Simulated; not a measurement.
in.yaml

```yaml
crystal:
  periodic: [false, false, false]
  atoms:
    - {symbol: Ru, position_ang: [0.000000, 0.000000, 0.000000]}
    - {symbol: Si, position_ang: [0.000000, 0.000000, 2.054200]}
basis:
  gaussian: {orbitals: def2-TZVPP}
total_charge: 1
magnetization: {spin_polarized: false, initial_magnetization: 1}
correlation: {method: ccsdt_q, electrons: outside_noble_gas}
```

```sh
$ dft run in.yaml --threads 2 --pin off --events-out ev --progress --plain --max-ram 24576MiB --backend cuda --devices 0, --max-vram 18GiB
```

Question: Roughly how long does this take on 2 threads of AMD EPYC 7R13 with a shared H100 80 GB, shared host, and how much host memory?

Answer: 2.2 min wall and 1.2 GiB.

```
1151 factors; integrals over basis functions are off by at most 1.5e-7 eV
mean field evaluation 1: about -10388.7320 eV, gradient 1.0e2 eV
mean field evaluation 2: about -10388.9680 eV, gradient 1.0e2 eV
mean field evaluation 4: about -10406.8194 eV, gradient 4.4e1 eV
mean field evaluation 8: about -10413.9354 eV, gradient 2.3e0 eV
mean field evaluation 16: about -10414.1135 eV, gradient 3.1e-1 eV
mean field evaluation 32: about -10412.3835 eV, gradient 5.6e-1 eV
mean field evaluation 64: about -10411.3417 eV, gradient 5.3e-4 eV
mean field evaluation 96: about -10409.1093 eV, gradient 3.3e1 eV
mean field evaluation 128: about -10412.5882 eV, gradient 1.7e0 eV
mean field evaluation 160: about -10414.0954 eV, gradient 6.1e-1 eV
...
cycle  24  -11.15025065 eV  change    9.9e-6 eV  update   1.4e-5
cycle  25  -11.15026891 eV  change   -1.8e-5 eV  update   8.9e-6
cycle  26  -11.15026346 eV  change    5.5e-6 eV  update   6.2e-6
cycle  27  -11.15025692 eV  change    6.5e-6 eV  update   4.6e-6
cycle  28  -11.15025853 eV  change   -1.6e-6 eV  update   3.5e-6
cycle  29  -11.15025790 eV  change    6.3e-7 eV  update   2.4e-6
cycle  30  -11.15025249 eV  change    5.4e-6 eV  update   1.7e-6
cycle  31  -11.15025269 eV  change   -2.0e-7 eV  update   1.3e-6
cycle  32  -11.15025216 eV  change    5.3e-7 eV  update   1.1e-6
cycle  33  -11.15025197 eV  change    1.9e-7 eV  update   7.6e-7
perturbative correction -0.11222935 eV, -0.0041243525 hartree
Total energy: -10425.38245204 eV, -383.1257385344 hartree
```
